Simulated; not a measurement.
Gas-phase reaction in SMILES: [Na][Cl] -> [Cl][Na] as doublet, charge -1 (an electron is taken up)

Wanted: adiabatic electron affinity (0 K, with zero-point energies), in eV. Positive where the reaction releases energy. Set-up: UHF or UKS for open shells; non-relativistic; spin-orbit terms left out. Ab initio and DFT rows: single points at B3LYP-D3(BJ) geometries, with unscaled harmonic terms from B3LYP/6-31G* at its own minima. The spin state of an ion or metal species was assumed, not searched.

```
species                         coefficient  E at HF/3-21G, Eh  E at PBE0/def2-TZVPD, Eh  zero-point energy, kcal/mol
------------------------------  -----------  --------------------------  ---------------------------------  ---------------------------
[Na][Cl]                                 +1                  -618.24274                         -622.32261                         0.51
[Na][Cl] as doublet, charge -1           -1                  -618.26630                         -622.35225                         0.38
```

 1 Eh = 27.2114 eV and 1 eV = 23.0605 kcal/mol.

Work the quantity out at each level.


- HF/3-21G: the sum of coefficient times E is 0.02356 Eh, or 0.641 eV; the thermal terms add 0.006. Result: 0.65 eV.
- PBE0/def2-TZVPD: the sum of coefficient times E is 0.02964 Eh, or 0.807 eV; the thermal terms add 0.006. Result: 0.81 eV.
